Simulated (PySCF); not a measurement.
Two probes of the same atoms: core binding energy and nuclear shielding

Species: ethyl vinyl sulfide, C4H8S.
SMILES with atom numbers: `[CH2:1]=[CH:2][S:3][CH2:4][CH3:5]`

Binding energies: delta-SCF UKS SCAN, pcX-2 on the ionised atom, pcseg-1 elsewhere, spin-free X2C (PySCF 2.14.0). Shieldings: GIAO KT2/pcSseg-2, non-relativistic, same geometry.

```
atom  C 1s (eV)
  C1     289.75
  C2     290.94
  C4     291.37
  C5     290.98
```

What are the absolute isotropic shieldings of these atoms?

| atom | environment | C 1s (eV) | isotropic shielding (ppm) |
| --- | --- | --- | --- |
| C1 | terminal =CH2 carbon | 289.75 | 76.1 |
| C2 | alkene CH carbon | 290.94 | 41.8 |
| C5 | methyl carbon | 290.98 | 168.0 |
| C4 | sp3 carbon bound to sulfur | 291.37 | 145.8 |

Among the listed atoms, is the one with the highest binding energy also the least shielded?

No. The highest binding energy is at C4 (291.37 eV, shielding 145.8 ppm), the lowest shielding at C2 (41.8 ppm, 290.94 eV).

By binding energy: C1 < C2 ≈ C5 < C4. By shielding: C2 < C1 < C4 < C5.

Spin contamination (⟨S²⟩ against 0.75 for a pure doublet) is marked for C 1s of C2 (0.88), which makes this value less certain. One conformer (not necessarily the lowest) at the PBE0-D3(BJ)/def2-SVP geometry, without solvent, vibrations or thermal averaging.

Shape of the structure used: `[CH2:1]=[CH:2][S:3][CH2:4][CH3:5]`: C1–C2–S3–C4 180°, C2–S3–C4–C5 180°.

Run times: of two timed runs behind this (inputs of 13 atoms), the shorter took 44 s of wall time and the longer 85 s, on one thread (processor not recorded). Of these: KT2/pcSseg-2 NMR shielding, 85 s.
